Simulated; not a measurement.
## Lattice constants (Å) in related cells

A. TiC (rock salt, Fm-3m)
B. ZrC (rock salt, Fm-3m)
C. HfC (rock salt, Fm-3m)

Plane-wave PAW calculations with the program, its default PAW set. Each column's cells are at rest at that level. The structures are the rest points that the relaxations reached, not proven lowest. Distinct lengths of the conventional cell; for sheets those of the run's cell.

```
cell    PBE  r2SCAN (own geometry)
----  -----  ---------------------
A     4.333                  4.328
B     4.709                  4.712
C     4.652                  4.641
```

With PBE the first length is lowest for A and highest for B. With r2SCAN (own geometry) the first length is lowest for A and highest for B.
